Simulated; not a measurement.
Geometry (Å), basis cc-pVTZ:
```xyz
5

O     -0.09789    -0.14223     0.59919
C      0.11021     0.04654    -0.61311
H      0.09107     1.04600    -1.05194
H      0.31174    -0.84557    -1.20538
H     -0.28093     0.65817     1.14248
```

Output of a run of the program:

```
Functional definition: PBE
integrals: 0.05 GiB planned
588 factors; integrals over basis functions are off by at most 1.5e-3 eV
mean field: 0.27 GiB planned
mean field evaluation 1: about -3108.6997 eV, gradient 8.8e1 eV
mean field evaluation 2: about -3108.6930 eV, gradient 8.8e1 eV
mean field evaluation 4: about -3118.0872 eV, gradient 3.7e1 eV
mean field evaluation 8: about -3121.0333 eV, gradient 2.5e-1 eV
mean field evaluation 16: about -3121.0334 eV, gradient 3.7e-6 eV
mean field -3121.03338043 eV, -114.6958612185 hartree, gradient 3.7e-6 eV, S^2 0.000000; 0 other end points of the search recorded, 0 dependent functions left out
2 core orbitals not correlated
reference -3107.13877814 eV, -114.1852440023 hartree; 6, 6 occupied and 94, 94 virtual orbitals, 588 factors
Total energy: -3124.08436250 eV, -114.8079827413 hartree
```

Write an input that produces this run.

Several could match; the one computed here: 
Input:
```yaml
crystal:
  periodic: [false, false, false]
  atoms:
    - {symbol: O, position_ang: [-0.09788910, -0.14223064, 0.59918690]}
    - {symbol: C, position_ang: [0.11020707, 0.04653981, -0.61310884]}
    - {symbol: H, position_ang: [0.09106748, 1.04600479, -1.05194397]}
    - {symbol: H, position_ang: [0.31173752, -0.84557014, -1.20537534]}
    - {symbol: H, position_ang: [-0.28093466, 0.65817156, 1.14247713]}
basis:
  gaussian:
    orbitals: cc-pVTZ
hamiltonian:
  xc: pbe
total_charge: 1
magnetization: {spin_polarized: false}
correlation: {method: rpa, electrons: outside_noble_gas}
```
